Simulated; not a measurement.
A run for the program: R-PBE/def2-TZVPPD on C2H4 (SMILES C=C) with ghost functions, monomers drawn apart or pushed together. Files ending in .json are basis or fitting sets from the Basis Set Exchange.

Input:
```yaml
crystal:
  periodic: [false, false, false]
  atoms:
    - {symbol: C, position_ang: [-0.38780770, -0.56419932, -0.41899659]}
    - {symbol: C, position_ang: [0.34346237, 0.54122439, -0.43295338]}
    - {symbol: H, position_ang: [0.06642078, -1.54771501, -0.42256377]}
    - {symbol: H, position_ang: [-1.47053193, -0.53076805, -0.40563144]}
    - {symbol: H, position_ang: [-0.11074857, 1.52474235, -0.43176067]}
    - {symbol: H, position_ang: [1.42618238, 0.50773441, -0.44873624]}
basis:
  gaussian:
    orbitals: def2-TZVPPD.json
    ghost_atoms:
      - {symbol: C, position_ang: [0.02208480, 0.01081025, 3.06390848]}
      - {symbol: C, position_ang: [0.03740265, 0.01907624, 4.26128344]}
      - {symbol: H, position_ang: [0.00951752, 0.00214038, 1.99865126]}
      - {symbol: H, position_ang: [0.04998912, 0.02777767, 5.32372841]}
hamiltonian:
  xc: {name: PBE}
scf: {lower_state_search: off}
```

Program output:

```
WARN dft: RAYON_NUM_THREADS=1 ignored (pool sized by the plan → 1); use --threads N
Functional definition: PBE
these checks for a lower state are left out or cut short: stability, starts, cluster_reference, orbital_swaps, neighbouring_geometries, increment
integrals: 0.11 GiB planned
1000 factors; their error is unknown
mean field: 1.08 GiB planned
mean field evaluation 1: about -2128.2041 eV, gradient 5.7e1 eV
mean field evaluation 2: about -2116.3499 eV, gradient 8.4e1 eV
mean field evaluation 4: about -2136.1642 eV, gradient 9.2e-1 eV
mean field evaluation 8: about -2136.1456 eV, gradient 5.1e-1 eV
mean field evaluation 16: about -2136.1459 eV, gradient 1.8e-6 eV
mean field -2136.14594688 eV, -78.5019156159 hartree, gradient 1.8e-6 eV, S^2 0.000000; 0 other end points of the search recorded, 0 dependent functions left out
reference -2136.14598860 eV, -78.5019171494 hartree; 8, 8 occupied and 242, 242 virtual orbitals, 1000 factors
Total energy: -2136.14598860 eV, -78.5019171494 hartree
Checks for a lower state left out: stability, starts, cluster_reference, orbital_swaps, neighbouring_geometries, increment
```

The calculation finished and met its thresholds.

Cost: very roughly 1.4 core-seconds.
